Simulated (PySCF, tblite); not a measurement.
# C3H7F, a complex of two parts: NMR shifts, interaction energy, spin-spin couplings and core binding energies, part 2 of 3

tblite 0.8.0 and PySCF 2.14.0. Atoms count from 0, parts from 1. The steps go on from the part before.

## 6. Interaction energy: PBE0-D3(BJ)/def2-TZVPD

The job: settings as JSON, then the geometry in Å.

```
{"job": {"kind": "inter", "xc": "PBE0", "basis": "def2-TZVPD", "disp": "d3bj"}, "charge": 0, "multiplicity": 1, "parts": [{"atoms": "0-4", "charge": 0, "multiplicity": 1}, {"atoms": "5-10", "charge": 0, "multiplicity": 1}]}
C     -0.231749     0.022378     0.104000
F      1.138798    -0.127289     0.056296
H     -0.549133     0.036674     1.155654
H     -0.503112     0.968003    -0.386354
H     -0.699496    -0.815841    -0.429263
C      0.005170    -1.950360    -3.281209
C      0.484323    -0.708014    -3.261446
H      0.411522    -2.728357    -2.630212
H     -0.807513    -2.241397    -3.950526
H      1.294429    -0.421455    -2.587444
H      0.080798     0.069259    -3.914862
```

Level: PBE0-D3(BJ)/def2-TZVPD interaction energy, counterpoise and uncorrected, gas phase.

Standard output:

```text
part 1, own basis, geometry of the cluster
coarse grid: 4032 points
cycle   1  E = -139.6261148387  dE = -4.321e-03  |g| = 4.196e-01  |ddm| = 1.387e+00
cycle   2  E = -139.5941936124  dE =  3.192e-02  |g| = 6.413e-01  |ddm| = 5.181e-01
cycle   3  E = -139.6538996576  dE = -5.971e-02  |g| = 3.079e-02  |ddm| = 2.900e-01
cycle   4  E = -139.6540383212  dE = -1.387e-04  |g| = 1.046e-02  |ddm| = 2.038e-02
cycle   5  E = -139.6540607914  dE = -2.247e-05  |g| = 3.540e-03  |ddm| = 7.398e-03
cycle   6  E = -139.6540634085  dE = -2.617e-06  |g| = 1.925e-04  |ddm| = 2.391e-03
final grid: 38928 points
cycle   7  E = -139.6553632250  dE = -2.775e-05  |g| = 5.111e-03  |ddm| = 4.965e-02
cycle   8  E = -139.6553613480  dE =  1.877e-06  |g| = 6.179e-03  |ddm| = 6.101e-03
cycle   9  E = -139.6553687737  dE = -7.426e-06  |g| = 8.322e-04  |ddm| = 2.911e-03
cycle  10  E = -139.6553688714  dE = -9.767e-08  |g| = 1.937e-04  |ddm| = 5.030e-04
cycle  11  E = -139.6553688771  dE = -5.705e-09  |g| = 1.752e-05  |ddm| = 9.947e-05
cycle  12  E = -139.6553688771  dE = -4.181e-11  |g| = 1.442e-06  |ddm| = 1.381e-05
converged SCF energy = -139.6553688771

part 2, own basis, geometry of the cluster
coarse grid: 4656 points
cycle   1  E = -78.4973338046  dE = -1.159e-02  |g| = 2.708e-01  |ddm| = 1.586e+00
cycle   2  E = -78.4957853914  dE =  1.548e-03  |g| = 2.846e-01  |ddm| = 4.698e-01
cycle   3  E = -78.5173135995  dE = -2.153e-02  |g| = 5.056e-03  |ddm| = 2.223e-01
cycle   4  E = -78.5173214272  dE = -7.828e-06  |g| = 5.843e-04  |ddm| = 8.152e-03
final grid: 43904 points
cycle   5  E = -78.5122656989  dE = -1.761e-05  |g| = 4.757e-03  |ddm| = 1.095e-01
cycle   6  E = -78.5122652422  dE =  4.567e-07  |g| = 4.884e-03  |ddm| = 9.238e-03
cycle   7  E = -78.5122714272  dE = -6.185e-06  |g| = 1.198e-04  |ddm| = 3.744e-03
cycle   8  E = -78.5122714295  dE = -2.347e-09  |g| = 6.555e-05  |ddm| = 2.914e-04
cycle   9  E = -78.5122714303  dE = -7.997e-10  |g| = 3.447e-05  |ddm| = 6.410e-05
cycle  10  E = -78.5122714306  dE = -3.074e-10  |g| = 1.174e-06  |ddm| = 2.682e-05
converged SCF energy = -78.5122714306

part 1, own basis, relaxed alone
coarse grid: 4032 points
cycle   1  E = -139.6262520731  dE = -2.046e-03  |g| = 4.186e-01  |ddm| = 1.389e+00
cycle   2  E = -139.5948627893  dE =  3.139e-02  |g| = 6.378e-01  |ddm| = 5.154e-01
cycle   3  E = -139.6538562146  dE = -5.899e-02  |g| = 3.078e-02  |ddm| = 2.880e-01
cycle   4  E = -139.6539945644  dE = -1.383e-04  |g| = 1.034e-02  |ddm| = 2.028e-02
cycle   5  E = -139.6540164538  dE = -2.189e-05  |g| = 3.542e-03  |ddm| = 7.333e-03
cycle   6  E = -139.6540190775  dE = -2.624e-06  |g| = 1.922e-04  |ddm| = 2.391e-03
final grid: 38928 points
cycle   7  E = -139.6553607586  dE = -2.797e-05  |g| = 5.103e-03  |ddm| = 5.026e-02
cycle   8  E = -139.6553588821  dE =  1.877e-06  |g| = 6.171e-03  |ddm| = 6.145e-03
cycle   9  E = -139.6553662760  dE = -7.394e-06  |g| = 8.227e-04  |ddm| = 2.901e-03
cycle  10  E = -139.6553663713  dE = -9.534e-08  |g| = 1.928e-04  |ddm| = 4.966e-04
cycle  11  E = -139.6553663770  dE = -5.686e-09  |g| = 1.749e-05  |ddm| = 1.010e-04
cycle  12  E = -139.6553663770  dE = -4.187e-11  |g| = 1.413e-06  |ddm| = 1.381e-05
converged SCF energy = -139.6553663770

part 2, own basis, relaxed alone
coarse grid: 4656 points
cycle   1  E = -78.4977309458  dE = -1.021e-02  |g| = 2.710e-01  |ddm| = 1.588e+00
cycle   2  E = -78.4961389099  dE =  1.592e-03  |g| = 2.851e-01  |ddm| = 4.702e-01
cycle   3  E = -78.5177335791  dE = -2.159e-02  |g| = 5.063e-03  |ddm| = 2.226e-01
cycle   4  E = -78.5177414129  dE = -7.834e-06  |g| = 5.823e-04  |ddm| = 8.393e-03
final grid: 43904 points
cycle   5  E = -78.5122882949  dE = -2.067e-05  |g| = 4.587e-03  |ddm| = 1.053e-01
cycle   6  E = -78.5122878750  dE =  4.199e-07  |g| = 4.686e-03  |ddm| = 8.054e-03
cycle   7  E = -78.5122935687  dE = -5.694e-06  |g| = 1.093e-04  |ddm| = 3.594e-03
cycle   8  E = -78.5122935715  dE = -2.776e-09  |g| = 2.387e-05  |ddm| = 1.920e-04
cycle   9  E = -78.5122935716  dE = -5.869e-11  |g| = 1.699e-05  |ddm| = 3.473e-05
converged SCF energy = -78.5122935716

cluster
final grid: 82832 points
cycle   1  E = -218.1685507083  dE = -6.886e-04  |g| = 8.499e-03  |ddm| = 4.928e-01
cycle   2  E = -218.1685511686  dE = -4.603e-07  |g| = 9.343e-03  |ddm| = 3.340e-02
cycle   3  E = -218.1685724842  dE = -2.132e-05  |g| = 2.689e-03  |ddm| = 8.103e-03
cycle   4  E = -218.1685742765  dE = -1.792e-06  |g| = 4.460e-04  |ddm| = 2.334e-03
cycle   5  E = -218.1685743245  dE = -4.803e-08  |g| = 1.831e-04  |ddm| = 8.370e-04
cycle   6  E = -218.1685743326  dE = -8.132e-09  |g| = 2.371e-05  |ddm| = 2.240e-04
cycle   7  E = -218.1685743327  dE = -9.550e-11  |g| = 1.121e-05  |ddm| = 3.603e-05
converged SCF energy = -218.1685743327

part 1 in the basis of the cluster
final grid: 82832 points
cycle   1  E = -139.6554139814  dE = -4.681e-05  |g| = 3.507e-04  |ddm| = 2.463e-01
cycle   2  E = -139.6554140487  dE = -6.728e-08  |g| = 4.181e-05  |ddm| = 8.044e-03
cycle   3  E = -139.6554140488  dE = -1.797e-10  |g| = 4.217e-05  |ddm| = 4.082e-04
cycle   4  E = -139.6554140491  dE = -2.747e-10  |g| = 7.161e-06  |ddm| = 3.150e-05
converged SCF energy = -139.6554140491

part 2 in the basis of the cluster
final grid: 82832 points
cycle   1  E = -78.5123311817  dE = -5.828e-05  |g| = 5.513e-04  |ddm| = 3.810e-01
cycle   2  E = -78.5123314335  dE = -2.518e-07  |g| = 2.115e-04  |ddm| = 1.838e-02
cycle   3  E = -78.5123314413  dE = -7.782e-09  |g| = 1.510e-04  |ddm| = 1.257e-03
cycle   4  E = -78.5123314472  dE = -5.904e-09  |g| = 2.102e-05  |ddm| = 2.424e-04
cycle   5  E = -78.5123314473  dE = -1.068e-10  |g| = 4.835e-06  |ddm| = 1.745e-05
converged SCF energy = -78.5123314473

Interaction energy (kcal/mol)
  counterpoise       -1.403
  uncorrected        -1.470
  dispersion part    -0.883
  deformation         0.012
  binding            -1.391

Decomposition of the uncorrected value (kcal/mol)
  electrostatic      -1.572
  Pauli               1.433
  orbital            -0.447
  dispersion         -0.883

Charge of each part in the cluster: 0.001 -0.001
```

Run time: 20 s. Hardware: 1 thread of Arm Neoverse V1, shared host; peak memory 0.74 GiB.

In short: -1.40 kcal/mol with counterpoise, basis-set superposition error 0.07.

## 7. Interaction energy: MP2/def2-TZVPD

The job, as its differences from that of step 6:

```diff
@@ -1,2 +1,2 @@
-{"job": {"kind": "inter", "xc": "PBE0", "basis": "def2-TZVPD", "disp": "d3bj"}, "charge": 0, "multiplicity": 1, "parts": [{"atoms": "0-4", "charge": 0, "multiplicity": 1}, {"atoms": "5-10", "charge": 0, "multiplicity": 1}]}
+{"job": {"kind": "inter", "xc": "MP2", "basis": "def2-TZVPD"}, "charge": 0, "multiplicity": 1, "parts": [{"atoms": "0-4", "charge": 0, "multiplicity": 1}, {"atoms": "5-10", "charge": 0, "multiplicity": 1}]}
 C     -0.231749     0.022378     0.104000
```

With the program's defaults for keys left out, this is: MP2/def2-TZVPD interaction energy, counterpoise and uncorrected, gas phase.

Standard output:

```text
part 1, own basis, geometry of the cluster
final grid: 38928 points
cycle   1  E = -139.0535848260  dE = -8.230e-03  |g| = 4.804e-01  |ddm| = 1.268e+00
cycle   2  E = -139.0887721210  dE = -3.519e-02  |g| = 2.944e-01  |ddm| = 3.844e-01
cycle   3  E = -139.1012699018  dE = -1.250e-02  |g| = 3.670e-02  |ddm| = 1.201e-01
cycle   4  E = -139.1016148185  dE = -3.449e-04  |g| = 1.052e-02  |ddm| = 3.365e-02
cycle   5  E = -139.1016469871  dE = -3.217e-05  |g| = 2.229e-03  |ddm| = 9.126e-03
cycle   6  E = -139.1016494174  dE = -2.430e-06  |g| = 6.472e-04  |ddm| = 3.396e-03
cycle   7  E = -139.1016496498  dE = -2.324e-07  |g| = 1.218e-04  |ddm| = 9.642e-04
cycle   8  E = -139.1016496588  dE = -9.010e-09  |g| = 1.500e-05  |ddm| = 2.427e-04
cycle   9  E = -139.1016496589  dE = -1.055e-10  |g| = 1.816e-06  |ddm| = 5.375e-05
converged SCF energy = -139.1016496589

part 2, own basis, geometry of the cluster
final grid: 43904 points
cycle   1  E = -78.0434751587  dE =  8.952e-02  |g| = 2.318e-01  |ddm| = 1.482e+00
cycle   2  E = -78.0628340668  dE = -1.936e-02  |g| = 6.006e-02  |ddm| = 2.066e-01
cycle   3  E = -78.0643653635  dE = -1.531e-03  |g| = 1.289e-02  |ddm| = 8.837e-02
cycle   4  E = -78.0644197434  dE = -5.438e-05  |g| = 2.636e-03  |ddm| = 1.484e-02
cycle   5  E = -78.0644233315  dE = -3.588e-06  |g| = 6.410e-04  |ddm| = 5.437e-03
cycle   6  E = -78.0644236147  dE = -2.832e-07  |g| = 1.403e-04  |ddm| = 2.336e-03
cycle   7  E = -78.0644236320  dE = -1.734e-08  |g| = 1.874e-05  |ddm| = 5.095e-04
cycle   8  E = -78.0644236322  dE = -1.901e-10  |g| = 8.204e-06  |ddm| = 8.993e-05
converged SCF energy = -78.0644236322

part 1, own basis, relaxed alone
final grid: 38928 points
cycle   1  E = -139.0538676632  dE = -5.130e-03  |g| = 4.794e-01  |ddm| = 1.268e+00
cycle   2  E = -139.0889392373  dE = -3.507e-02  |g| = 2.927e-01  |ddm| = 3.833e-01
cycle   3  E = -139.1012942527  dE = -1.236e-02  |g| = 3.666e-02  |ddm| = 1.195e-01
cycle   4  E = -139.1016374043  dE = -3.432e-04  |g| = 1.050e-02  |ddm| = 3.354e-02
cycle   5  E = -139.1016693386  dE = -3.193e-05  |g| = 2.218e-03  |ddm| = 9.067e-03
cycle   6  E = -139.1016717329  dE = -2.394e-06  |g| = 6.418e-04  |ddm| = 3.380e-03
cycle   7  E = -139.1016719608  dE = -2.279e-07  |g| = 1.209e-04  |ddm| = 9.561e-04
cycle   8  E = -139.1016719696  dE = -8.870e-09  |g| = 1.500e-05  |ddm| = 2.400e-04
cycle   9  E = -139.1016719697  dE = -1.051e-10  |g| = 1.819e-06  |ddm| = 5.373e-05
converged SCF energy = -139.1016719697

part 2, own basis, relaxed alone
final grid: 43904 points
cycle   1  E = -78.0435183531  dE =  9.098e-02  |g| = 2.318e-01  |ddm| = 1.483e+00
cycle   2  E = -78.0628761337  dE = -1.936e-02  |g| = 6.005e-02  |ddm| = 2.072e-01
cycle   3  E = -78.0644066952  dE = -1.531e-03  |g| = 1.287e-02  |ddm| = 8.850e-02
cycle   4  E = -78.0644608999  dE = -5.420e-05  |g| = 2.637e-03  |ddm| = 1.478e-02
cycle   5  E = -78.0644644780  dE = -3.578e-06  |g| = 6.401e-04  |ddm| = 5.431e-03
cycle   6  E = -78.0644647598  dE = -2.819e-07  |g| = 1.396e-04  |ddm| = 2.338e-03
cycle   7  E = -78.0644647771  dE = -1.726e-08  |g| = 1.475e-05  |ddm| = 5.130e-04
cycle   8  E = -78.0644647773  dE = -1.738e-10  |g| = 2.033e-06  |ddm| = 1.071e-04
converged SCF energy = -78.0644647773

cluster
final grid: 8688 points
cycle   1  E = -217.1655083181  dE = -5.088e-04  |g| = 6.944e-03  |ddm| = 3.919e-01
cycle   2  E = -217.1655368015  dE = -2.848e-05  |g| = 2.348e-03  |ddm| = 5.690e-02
cycle   3  E = -217.1655408658  dE = -4.064e-06  |g| = 1.069e-03  |ddm| = 1.270e-02
cycle   4  E = -217.1655414078  dE = -5.419e-07  |g| = 2.908e-04  |ddm| = 2.704e-03
cycle   5  E = -217.1655414802  dE = -7.246e-08  |g| = 1.209e-04  |ddm| = 1.113e-03
cycle   6  E = -217.1655414877  dE = -7.484e-09  |g| = 3.634e-05  |ddm| = 3.634e-04
cycle   7  E = -217.1655414887  dE = -9.675e-10  |g| = 1.267e-05  |ddm| = 1.264e-04
converged SCF energy = -217.1655414887

part 1 in the basis of the cluster
final grid: 8688 points
cycle   1  E = -139.1016858488  dE = -3.567e-05  |g| = 1.114e-03  |ddm| = 2.229e-01
cycle   2  E = -139.1016864547  dE = -6.059e-07  |g| = 1.609e-04  |ddm| = 2.523e-02
cycle   3  E = -139.1016864701  dE = -1.540e-08  |g| = 9.678e-06  |ddm| = 4.070e-03
cycle   4  E = -139.1016864701  dE = -5.937e-11  |g| = 1.284e-06  |ddm| = 1.928e-04
converged SCF energy = -139.1016864701

part 2 in the basis of the cluster
final grid: 8688 points
cycle   1  E = -78.0644764314  dE = -5.158e-05  |g| = 1.475e-03  |ddm| = 3.088e-01
cycle   2  E = -78.0644783740  dE = -1.943e-06  |g| = 3.196e-04  |ddm| = 4.702e-02
cycle   3  E = -78.0644784966  dE = -1.225e-07  |g| = 5.158e-05  |ddm| = 1.025e-02
cycle   4  E = -78.0644784990  dE = -2.463e-09  |g| = 1.687e-05  |ddm| = 5.825e-04
cycle   5  E = -78.0644784992  dE = -2.111e-10  |g| = 5.066e-06  |ddm| = 1.103e-04
converged SCF energy = -78.0644784992

Interaction energy (kcal/mol)
  counterpoise       -1.115
  uncorrected        -1.639
  dispersion part     0.000
  deformation        -0.027
  binding            -1.142

Decomposition of the uncorrected value (kcal/mol)
  electrostatic      -1.691
  Pauli               2.366
  orbital            -0.340
  dispersion          0.000
  correlation        -1.974

Charge of each part in the cluster: 0.002 -0.002
```

It took 6.1 s on 1 thread of Arm Neoverse V1, shared host; peak memory 0.49 GiB.

Counterpoise interaction energy: -1.12 kcal/mol.

## 8. Indirect couplings: B3LYP/pcJ-1

The job, as its differences from that of step 7:

```diff
@@ -1,2 +1,2 @@
-{"job": {"kind": "inter", "xc": "MP2", "basis": "def2-TZVPD"}, "charge": 0, "multiplicity": 1, "parts": [{"atoms": "0-4", "charge": 0, "multiplicity": 1}, {"atoms": "5-10", "charge": 0, "multiplicity": 1}]}
+{"job": {"kind": "j", "xc": "B3LYP", "basis": "pcJ-1"}, "charge": 0, "multiplicity": 1, "parts": [{"atoms": "0-4", "charge": 0, "multiplicity": 1}, {"atoms": "5-10", "charge": 0, "multiplicity": 1}]}
 C     -0.231749     0.022378     0.104000
```

Level: B3LYP/pcJ-1 indirect spin-spin coupling, non-relativistic, gas phase.

Standard output:

```text
coarse grid: 8688 points
cycle   1  E = -218.2610392929  dE = -3.650e-02  |g| = 5.245e-01  |ddm| = 2.270e+00
cycle   2  E = -218.2273120819  dE =  3.373e-02  |g| = 7.259e-01  |ddm| = 7.437e-01
cycle   3  E = -218.3115340642  dE = -8.422e-02  |g| = 6.838e-02  |ddm| = 4.140e-01
cycle   4  E = -218.3122106949  dE = -6.766e-04  |g| = 3.186e-02  |ddm| = 5.293e-02
cycle   5  E = -218.3124235745  dE = -2.129e-04  |g| = 3.114e-03  |ddm| = 2.012e-02
cycle   6  E = -218.3124251619  dE = -1.587e-06  |g| = 8.256e-04  |ddm| = 1.996e-03
final grid: 82832 points
cycle   7  E = -218.3469539692  dE = -9.220e-05  |g| = 6.616e-03  |ddm| = 1.176e-02
cycle   8  E = -218.3469467880  dE =  7.181e-06  |g| = 9.272e-03  |ddm| = 8.232e-03
cycle   9  E = -218.3469626737  dE = -1.589e-05  |g| = 9.640e-04  |ddm| = 4.774e-03
cycle  10  E = -218.3469628214  dE = -1.478e-07  |g| = 4.646e-04  |ddm| = 8.886e-04
cycle  11  E = -218.3469628675  dE = -4.607e-08  |g| = 1.630e-04  |ddm| = 3.540e-04
cycle  12  E = -218.3469628735  dE = -5.960e-09  |g| = 1.032e-05  |ddm| = 1.021e-04
cycle  13  E = -218.3469628735  dE = -2.012e-11  |g| = 2.038e-06  |ddm| = 7.304e-06
converged SCF energy = -218.3469628735

Indirect spin-spin couplings (Hz)
  i      j    bonds     total        FC       PSO       DSO        SD
  0 C    1 F    1   -228.186  -283.635    32.290     0.463    22.696
  0 C    2 H    1    152.911   152.081    -0.062     0.683     0.210
  0 C    3 H    1    153.387   152.564    -0.085     0.701     0.206
  0 C    4 H    1    156.686   155.873    -0.150     0.715     0.247
  0 C    5 C   99      0.270     0.267    -0.003     0.003     0.003
  0 C    6 C   99      0.334     0.342    -0.002     0.022    -0.028
  0 C    9 H   99      0.163     0.198    -0.096     0.110    -0.049
  1 F    2 H    2     54.169    46.172    12.920    -1.727    -3.197
  1 F    3 H    2     51.820    43.990    12.649    -1.682    -3.137
  1 F    4 H    2     50.854    43.185    12.441    -1.626    -3.146
  1 F    6 C   99      3.611     3.520     0.034     0.075    -0.019
  1 F    8 H   99      0.473     0.436     0.781    -0.721    -0.023
  1 F    9 H   99      2.121     2.317    -1.934     1.347     0.392
  1 F   10 H   99      0.807     0.690     0.683    -0.478    -0.089
  2 H    3 H    2     -9.259    -9.191     2.724    -2.792         -
  2 H    4 H    2     -8.936    -8.876     2.725    -2.784         -
  3 H    4 H    2    -10.430   -10.388     2.578    -2.620         -
  4 H    5 C   99      0.251     0.139    -0.184     0.264     0.032
  4 H    6 C   99      0.158     0.090    -0.150     0.236    -0.017
  5 C    6 C    1     78.343    84.352   -10.219     0.082     4.128
  5 C    7 H    1    166.962   165.664     0.446     0.481     0.370
  5 C    8 H    1    165.825   164.508     0.481     0.467     0.369
  5 C    9 H    2     -1.806     0.042    -1.237    -0.607    -0.006
  5 C   10 H    2     -1.652     0.233    -1.234    -0.641    -0.010
  6 C    7 H    2     -1.403     0.485    -1.256    -0.626    -0.006
  6 C    8 H    2     -1.936    -0.062    -1.226    -0.645    -0.002
  6 C    9 H    1    170.553   169.344     0.275     0.531     0.402
  6 C   10 H    1    164.571   163.272     0.446     0.489     0.364
  7 H    9 H    3     12.817    13.302     0.281    -0.765         -
  8 H    9 H    3     20.186    20.739     2.755    -3.308         -
  9 H   10 H    2      3.045     2.817     3.686    -3.458         -

== part 1 alone, relaxed ==
coarse grid: 4032 points
cycle   1  E = -139.6989924429  dE = -1.351e-02  |g| = 4.445e-01  |ddm| = 1.452e+00
cycle   2  E = -139.6694041902  dE =  2.959e-02  |g| = 6.595e-01  |ddm| = 5.782e-01
cycle   3  E = -139.7285242449  dE = -5.912e-02  |g| = 3.753e-02  |ddm| = 3.332e-01
cycle   4  E = -139.7287267194  dE = -2.025e-04  |g| = 1.808e-02  |ddm| = 2.856e-02
cycle   5  E = -139.7287988745  dE = -7.216e-05  |g| = 3.377e-03  |ddm| = 1.209e-02
cycle   6  E = -139.7288010508  dE = -2.176e-06  |g| = 1.874e-04  |ddm| = 1.986e-03
final grid: 38928 points
cycle   7  E = -139.7466787981  dE = -5.346e-05  |g| = 5.152e-03  |ddm| = 6.748e-03
cycle   8  E = -139.7466743728  dE =  4.425e-06  |g| = 7.430e-03  |ddm| = 5.644e-03
cycle   9  E = -139.7466836785  dE = -9.306e-06  |g| = 5.490e-04  |ddm| = 3.224e-03
cycle  10  E = -139.7466837214  dE = -4.292e-08  |g| = 2.532e-04  |ddm| = 4.782e-04
cycle  11  E = -139.7466837326  dE = -1.117e-08  |g| = 1.165e-05  |ddm| = 1.463e-04
cycle  12  E = -139.7466837326  dE = -1.594e-11  |g| = 1.129e-06  |ddm| = 5.711e-06
converged SCF energy = -139.7466837326

Indirect spin-spin couplings (Hz)
  i      j    bonds     total        FC       PSO       DSO        SD
  0 C    1 F    1   -233.076  -287.187    31.401     0.415    22.296
  0 C    2 H    1    153.588   152.755    -0.032     0.653     0.211
  0 C    3 H    1    153.582   152.749    -0.032     0.653     0.211
  0 C    4 H    1    153.592   152.760    -0.032     0.653     0.211
  1 F    2 H    2     52.476    44.632    12.896    -1.859    -3.193
  1 F    3 H    2     52.475    44.633    12.895    -1.859    -3.194
  1 F    4 H    2     52.473    44.629    12.896    -1.859    -3.193
  2 H    3 H    2     -9.230    -9.461     2.808    -2.888     0.312
  2 H    4 H    2     -9.227    -9.458     2.808    -2.889     0.312
  3 H    4 H    2     -9.228    -9.459     2.808    -2.889     0.312

== part 2 alone, relaxed ==
coarse grid: 4656 points
cycle   1  E = -78.5586899005  dE = -2.409e-02  |g| = 2.932e-01  |ddm| = 1.738e+00
cycle   2  E = -78.5541927500  dE =  4.497e-03  |g| = 3.238e-01  |ddm| = 4.543e-01
cycle   3  E = -78.5819014820  dE = -2.771e-02  |g| = 4.406e-03  |ddm| = 2.339e-01
cycle   4  E = -78.5819051970  dE = -3.715e-06  |g| = 5.442e-04  |ddm| = 3.316e-03
final grid: 43904 points
cycle   5  E = -78.5986266994  dE = -3.698e-05  |g| = 3.904e-03  |ddm| = 7.894e-03
cycle   6  E = -78.5986259184  dE =  7.810e-07  |g| = 4.256e-03  |ddm| = 5.602e-03
cycle   7  E = -78.5986306105  dE = -4.692e-06  |g| = 7.401e-05  |ddm| = 2.955e-03
cycle   8  E = -78.5986306108  dE = -3.302e-10  |g| = 2.765e-05  |ddm| = 3.943e-05
converged SCF energy = -78.5986306108

Indirect spin-spin couplings (Hz)
  i      j    bonds     total        FC       PSO       DSO        SD
  0 C    1 C    1     79.422    85.369   -10.193     0.068     4.178
  0 C    2 H    1    166.747   165.452     0.488     0.435     0.372
  0 C    3 H    1    166.780   165.485     0.488     0.435     0.372
  0 C    4 H    2     -1.654     0.228    -1.193    -0.680    -0.010
  0 C    5 H    2     -1.650     0.232    -1.193    -0.680    -0.010
  1 C    2 H    2     -1.636     0.246    -1.193    -0.680    -0.010
  1 C    3 H    2     -1.665     0.217    -1.193    -0.680    -0.010
  1 C    4 H    1    166.765   165.471     0.488     0.435     0.372
  1 C    5 H    1    166.772   165.478     0.488     0.435     0.372
  2 H    4 H    3     12.657    13.236     0.503    -1.042    -0.040
  3 H    4 H    3     20.508    20.811     2.885    -3.477     0.290
  4 H    5 H    2      2.820     2.420     3.899    -3.707     0.209
```

It took 20 s on 1 thread of Arm Neoverse V1, shared host; peak memory 0.74 GiB.

A choice of the couplings up to four bonds, sorted by the number of bonds; isotopes 13C, 19F, 1H:

```csv
pair,bonds,J (Hz),Fermi contact (Hz),dihedral (°)
C0–F1,1,-228.2,-283.6,–
C6–H9,1,170.6,169.3,–
C5–H7,1,167.0,165.7,–
C5–H8,1,165.8,164.5,–
C6–H10,1,164.6,163.3,–
C0–H4,1,156.7,155.9,–
C0–H3,1,153.4,152.6,–
C0–H2,1,152.9,152.1,–
C5–C6,1,78.3,84.4,–
F1–H2,2,54.2,46.2,–
F1–H3,2,51.8,44.0,–
F1–H4,2,50.9,43.2,–
H3–H4,2,-10.4,-10.4,–
H2–H3,2,-9.3,-9.2,–
H2–H4,2,-8.9,-8.9,–
H9–H10,2,3.0,2.8,–
C6–H8,2,-1.9,-0.1,–
C5–H9,2,-1.8,0.0,–
H8–H9,3,20.2,20.7,180
H7–H9,3,12.8,13.3,-1
```

The spin-dipole term was solved for some atoms only; pairs without it lack that part.

What binding changes (parts relaxed alone, same level, their own basis):

```csv
pair,alone (Hz),in the cluster,change (Hz)
C0–F1,-233.1,-228.2,+4.9
C6–H9,166.8,170.6,+3.8
C0–H4,153.6,156.7,+3.1
C6–H10,166.8,164.6,-2.2
F1–H2,52.5,54.2,+1.7
F1–H4,52.5,50.9,-1.6
```

(Part 2 of 3 ends here.)
